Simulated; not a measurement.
A run for the program: R-revPBE/def2-TZVPPD on H2O (SMILES O). Files ending in .json are basis or fitting sets from the Basis Set Exchange.

Input:
```yaml
crystal:
  periodic: [false, false, false]
  atoms:
    - {symbol: O, position_ang: [-0.19241228, 0.15656840, 3.31437665]}
    - {symbol: H, position_ang: [0.75988181, 0.17674306, 3.16463062]}
    - {symbol: H, position_ang: [-0.38971265, -0.75697179, 3.54881337]}
basis:
  gaussian:
    orbitals: def2-TZVPPD.json
hamiltonian:
  xc: {name: revPBE}
scf: {lower_state_search: off}
```

The log:

```
WARN dft: RAYON_NUM_THREADS=1 ignored (pool sized by the plan → 1); use --threads N
Functional definition: revPBE
these checks for a lower state are left out or cut short: stability, starts, cluster_reference, orbital_swaps, neighbouring_geometries, increment
integrals: 0.01 GiB planned
302 factors; their error is unknown
mean field: 0.11 GiB planned
mean field evaluation 1: about -2074.6789 eV, gradient 5.9e1 eV
mean field evaluation 2: about -2045.2935 eV, gradient 1.3e2 eV
mean field evaluation 4: about -2080.1428 eV, gradient 1.1e0 eV
mean field evaluation 8: about -2080.1421 eV, gradient 2.0e-2 eV
mean field -2080.14206488 eV, -76.4438109134 hartree, gradient 7.8e-6 eV, S^2 0.000000; 0 other end points of the search recorded, 0 dependent functions left out
reference -2080.14211420 eV, -76.4438127258 hartree; 5, 5 occupied and 69, 69 virtual orbitals, 302 factors
Total energy: -2080.14211420 eV, -76.4438127258 hartree
Checks for a lower state left out: stability, starts, cluster_reference, orbital_swaps, neighbouring_geometries, increment
```

The calculation finished and met its thresholds.

Cost: around 0.22 core-seconds (rough).
